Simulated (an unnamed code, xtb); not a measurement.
One start relaxed at several levels (xtb for GFN2-xTB, else the unnamed code in def2-TZVP; the unnamed code runs restricted): C6H6 (intended: SMILES C1=CC2C1C=C2), flat, all ring bonds of one length.

```xyz
12

C      0.7538    -1.1742     0.7777
C     -0.6030    -0.9281     1.1519
C     -0.6784     0.1231     0.1871
C      0.6784    -0.1231    -0.1871
C      0.6030     0.9281    -1.1519
C     -0.7538     1.1742    -0.7777
H      1.5225    -1.8705     1.0947
H     -1.2907    -1.3601     1.8707
H     -1.7354     0.3149     0.4786
H      1.7354    -0.3149    -0.4786
H      1.2907     1.3601    -1.8707
H     -1.5225     1.8705    -1.0947
```
Charge 0, spin multiplicity 1.

Bonds are judged by distance (1.2 times the sum of covalent radii, 1.32 for bridging hydrogen, 1.5 where pieces are held stiffly; atoms across a flat four-ring of two O, N, S or halogen bridges, and doubly bridged s-block atoms, are not joined).

| level | first stationary point | lowering from it (kcal/mol) | final structure | point group | C–C bonds (Å) | C–H bonds (Å) | lowest mode (cm⁻¹) | rough cost (core-s, shared machine) |
|---|---|---|---|---|---|---|---|---|
| GFN2-xTB | minimum | 0.0 | c1ccccc1 | D6h | 1.385 | 1.080 | 368 | - |
| PBE0-D3(BJ) | minimum | 0.0 | c1ccccc1 | D6h | 1.388 | 1.084 | 410 | 100 |

GFN2-xTB: The intended structure (SMILES C1=CC2C1C=C2) lies 62.7 kcal/mol higher at this level.
PBE0-D3(BJ): The intended structure (SMILES C1=CC2C1C=C2) lies 79.9 kcal/mol higher at this level.
